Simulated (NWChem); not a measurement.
**CCSD(T)/6-311G run of H3O+ (oxonium)**

Wanted: the energy of H3O+ (oxonium). Input form: an ASE script.

The calculation is run with NWChem 7.3.0.

## (1) The system as given

The species is H3O+ (4 atoms), typed as a singlet with charge +1. As SMILES, `[OH3+]`. The coordinates come from a GFN2-xTB relaxation.

Bond lengths: O1–H2 0.983 Å, O1–H3 0.983 Å, O1–H4 0.984 Å. Angles: H2–O1–H3 112.0°, H2–O1–H4 112.0°, H3–O1–H4 112.0°.

## (2) The energy at CCSD(T)/6-311G

The input, h3o.xyz:

```xyz
4
H3O ccsd(t)
O      0.196050    -0.061020    -0.056900
H      0.214230     0.919440     0.016470
H     -0.413410    -0.366620    -0.765680
H      0.003130    -0.491800     0.806120
```

The input, run.py:

```python
from ase.io import read
from ase.calculators.nwchem import NWChem

atoms = read('h3o.xyz')

calc = NWChem(
    label='h3o',
    theory='tce',
    memory='2200 mb',
    basis='6-311G',
    basispar='spherical bse',
    charge=1,
    scf={'nopen': '0', 'rhf': None, 'thresh': '1e-05', 'maxiter': '75'},
    tce={'scf': None, 'ccsd(t)': None, 'freeze': 'core 1', 'maxiter': '100'},
    task='energy',
)
atoms.calc = calc

print("Total energy (eV):", round(atoms.get_potential_energy(), 6))
```

The run is started by

```sh
$ export ASE_NWCHEM_COMMAND="nwchem PREFIX.nwi > PREFIX.nwo"
$ python run.py
```

What it wrote:

```text
Total energy (eV): -2080.136443
```

The calculator wrote h3o.nwi:

```
title "h3o"

permanent_dir h3o

scratch_dir h3o

start h3o

geometry units angstrom nocenter noautosym noautoz
  O  1.9605000000000000e-01 -6.1019999999999998e-02 -5.6899999999999999e-02
  H  2.1423000000000000e-01 9.1944000000000004e-01 1.6469999999999999e-02
  H  -4.1341000000000000e-01 -3.6662000000000000e-01 -7.6568000000000003e-01
  H  3.1300000000000000e-03 -4.9180000000000001e-01 8.0611999999999995e-01
end

charge 1

memory 2200 mb

basis spherical bse noprint
   * library 6-311G
end

scf
  nopen 0
  rhf
  thresh 1e-05
  maxiter 75
end
tce
  scf
  ccsd(t)
  freeze core 1
  maxiter 100
end

task tce energy
```

h3o.nwo:

```text
Northwest Computational Chemistry Package (NWChem) 7.3.0
             --------------------------------------------------------

           Job information
           ---------------

    nwchem branch   = 7.3.0
    use scalapack   = T
    input           = h3o.nwi
    prefix          = h3o.
    data base       = h3o/h3o.db
    status          = startup
    nproc           =        1

           Memory information
           ------------------

    heap     =     72089594 doubles =      550.0 Mbytes
    stack    =     72089599 doubles =      550.0 Mbytes
    global   =    144179200 doubles =     1100.0 Mbytes (distinct from heap & stack)
    total    =    288358393 doubles =     2200.0 Mbytes
    verify   = yes
    hardfail = no

           Directory information
           ---------------------

  0 permanent = h3o
  0 scratch   = h3o

[... 104 lines left out ...]
 Total energy =     -71.863917
[... 1 line left out ...]
 2-e energy   =      33.667716
[... 8 lines left out ...]
 Convergence threshold     :          1.000E-05
[... 12 lines left out ...]
       Final RHF  results
[... 3 lines left out ...]
      One-electron energy =   -128.314425225101
[... 1 line left out ...]
 Nuclear repulsion energy =     13.886772333494
[... 23 lines left out ...]
                       ROHF Final Molecular Orbital Analysis
[... 289 lines left out ...]
 CCSD total energy / hartree       =       -76.440850192193182
[... 1 line left out ...]
 Singles contributions

 Doubles contributions
 CCSD(T)
 Using plain CCSD(T) code

 CCSD[T]  correction energy / hartree =        -0.002920838391781
 CCSD[T] correlation energy / hartree =        -0.149999528472611
 CCSD[T] total energy / hartree       =       -76.443771030584969
 CCSD(T)  correction energy / hartree =        -0.002754726206478
 CCSD(T) correlation energy / hartree =        -0.149833416287308
 CCSD(T) total energy / hartree       =       -76.443604918399657

 Task  times  cpu:        0.8s     wall:        0.8s
 Total times  cpu:        0.8s     wall:        0.8s
```

Wall time 2.5 s (1 thread of Intel Xeon Platinum 8175M at 2.50GHz (Skylake/Cascade Lake), shared host); peak memory 0.11 GiB.

## (3) Summary of results

Level: CCSD(T)/6-311G, 1 core orbital frozen.

| quantity | value |
| --- | --- |
| total energy | -76.44360 Eh |
| HOMO energy (Hartree–Fock orbitals) | -25.84 eV |
| LUMO energy (Hartree–Fock orbitals) | -4.08 eV |
| HOMO–LUMO gap (Hartree–Fock orbitals) | 21.76 eV |
| correlation energy (1 core orbital frozen) | -149.8 mEh |
| (T) correction | -2.75 mEh |

Mulliken charges run from -0.74 on O1 to +0.58 on H2. The triples make up 1.8 % of the correlation energy.
